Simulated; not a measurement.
# C2H4O2, singlet: the ladder up to RCCSDT(Q)

Geometry: MP2(full)/6-31G*, from the G2/97 set.

```xyz
8

C     0.0348    0.1030    0.0000
O     0.2012    1.3085    0.0000
O    -1.2017   -0.4666    0.0000
H    -1.8329    0.2820    0.0000
C     1.1086   -0.9443    0.0000
H     2.0830   -0.4597    0.0000
H     1.0034   -1.5799    0.8817
H     1.0034   -1.5799   -0.8817
```

Basis 6-31G. Correlated methods freeze the noble-gas cores, which leaves 24 electrons in 40 orbitals. R marks a restricted (for open shells ROHF) determinant. Active spaces: frontier = (8e, 8o) about the gap.

Full CI isn't at hand for all of this; RCCSDT(Q) serves as the reference, and is uncertain by about the last step of the cluster series.

```
UHF ⟨S²⟩                          : 0.000
T1 diagnostic (RCCSD)             : 0.0156
largest doubles amplitude (RCCSD) : 0.085
```

```json
{"level": "RMP2", "E − E(RHF) (eV)": "-11.6708"}
{"level": "RCCSD", "E − E(RHF) (eV)": "-12.1344"}
{"level": "RCCSD(T)", "E − E(RHF) (eV)": "-12.4706"}
```

(1) Estimate how far RCCSDT(Q) in 6-31G lies from RCCSD(T). The table doesn't fix it; the size of (T) and the diagnostics are the guide.

(1) RCCSDT(Q) in 6-31G lies 1.33 kcal/mol below RCCSD(T), which is 17 % of the (T) step (-7.75 kcal/mol). The diagnostics are small and the rest is a small part of (T), but (T) is large here. The miss exceeds 1 kcal/mol.

The other levels:

```tsv
level	E − E(RCCSDT(Q)) (kcal/mol)	share of correlation (%)	wall time
CISD	42.83	85.17	3.6 s
BCCD(T)	1.22	99.58	0.78 s
RCCSDT	1.03	99.64	–
CASSCF (frontier space)	206.72	28.45	–
MRCISD (frontier space)	23.71	91.79	–
MRCISD+Q (frontier space)	4.81	98.34	16 s (H100)
```

The correlation energy at RCCSDT(Q), counted from RHF, is -12.528 eV. That run took 27 s on 1 thread of AMD EPYC 7R13, shared host.

Times hold each run's SCF and search for its determinant on a shared host, so for small cases they say little of a method's own cost; rows without a card ran on 1 thread of AMD EPYC 7R13.

Atomization energy (electronic, same basis, no zero-point term; atoms at the same level, unrestricted beside the R rows where the molecule is a closed shell, with restricted open-shell steps beyond CCSDT(Q)) at RCCSDT(Q): 2776.9 kJ/mol. Errors of other levels:

| level | error (kJ/mol) |
| --- | --- |
| RHF | -706.1 |
| RMP2 | 35.9 |
| CISD | -169.1 |
| RCCSD | -33.2 |
| RCCSD(T) | -4.3 |
| BCCD(T) | -3.5 |
| RCCSDT | -4.2 |

This basis is far from its limit, so the value isn't to be set against a measured one. Truncated CI isn't size-consistent, which counts against it in atomization.
